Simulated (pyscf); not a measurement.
Structures and frequencies: ωB97X-D3(BJ)/def2-SVP in PySCF.

Question: For HO–SiH(F)–F + HF + HF -> F–SiH(F)–F + H₂O + HF, a multi-bond step (singlet surface; O–Si, F–H, F–H broken, F–Si, H–O, F–H formed), PBE/def2-TZVP gives ΔE‡ = -21.3 kJ/mol and ΔE = -36.3 kJ/mol (zero: the separated reactants). In which direction and how far do r²SCAN/def2-TZVP, B3LYP-D3(BJ)/def2-TZVP, ωB97M-D3(BJ)/def2-TZVP move these?

Answer: r²SCAN: ΔE‡ = -25.6 kJ/mol, ΔE = -37.2 kJ/mol; B3LYP-D3(BJ): ΔE‡ = -4.1 kJ/mol, ΔE = -35.4 kJ/mol; ωB97M-D3(BJ): ΔE‡ = -1.5 kJ/mol, ΔE = -34.8 kJ/mol. PBE's barrier lies among them. Its reaction energy lies within 1.5 kJ/mol of all three. On the reactant side the descent ends in a bound adduct, 49.2 kJ/mol under the separated species and 49.2 kJ/mol under the saddle at ωB97X-D3(BJ)/def2-TZVP. On the product side the descent ends in a bound adduct (not fully relaxed), 50.0 kJ/mol under the separated species and 83.3 kJ/mol under the saddle at ωB97X-D3(BJ)/def2-TZVP. At PBE, r²SCAN, B3LYP-D3(BJ), ωB97M-D3(BJ) the saddle lies under the separated reactants, which points to a path from their complex (located at ωB97X-D3(BJ) alone). One saddle was located; it need not be the lowest between these sides.
